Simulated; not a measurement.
C₃H₇FN₂ (`C=NC(C)(N)F`), relaxed with RKS PBE0-D4/def2-TZVP from a PBE-D4/def2-SVP geometry. The force threshold is 0.005 eV/Å; the program also tests the step.

Charge 0, multiplicity 1.

Start:

```xyz
13

C    -2.052   -0.066    0.278
N    -0.961   -0.489   -0.234
C     0.272    0.256   -0.047
C     1.284   -0.616    0.687
N     0.795    0.714   -1.312
F     0.058    1.410    0.732
H    -2.123    0.848    0.907
H    -2.984   -0.636    0.090
H     2.240   -0.067    0.773
H     1.445   -1.564    0.139
H     0.903   -0.855    1.698
H     1.086   -0.100   -1.867
H     0.037    1.165   -1.842
```

**Question.** By how much does the energy fall, and how many steps does the optimiser take? (An estimate is asked.)

**Answer.** Computed: 1.42 kcal/mol, in 15 steps, 1 of them rejected.

**Question.** Which bonds change most? (Estimate.)

**Answer.** The calculation gave: C1–H7 from 1.112 to 1.092 Å; C1–H8 from 1.108 to 1.089 Å; C1–N2 from 1.277 to 1.259 Å; C4–H10 from 1.107 to 1.090 Å.

**Question.** Give the relaxed structure. (Best estimate.)

**Answer.** The calculation gave: 
```xyz
13

C    -2.035   -0.063    0.289
N    -0.965   -0.483   -0.228
C     0.262    0.253   -0.050
C     1.265   -0.612    0.676
N     0.782    0.707   -1.304
F     0.051    1.396    0.718
H    -2.098    0.841    0.899
H    -2.949   -0.630    0.119
H     2.203   -0.066    0.773
H     1.431   -1.538    0.125
H     0.883   -0.862    1.666
H     1.126   -0.083   -1.836
H     0.043    1.141   -1.846
```

Wall time of a run on this molecule (13 atoms): PBE0-D4/def2-TZVP relaxation, 66 s. It ran on 4 threads of Arm Neoverse V1. The host was shared with other jobs. The program was a development build.
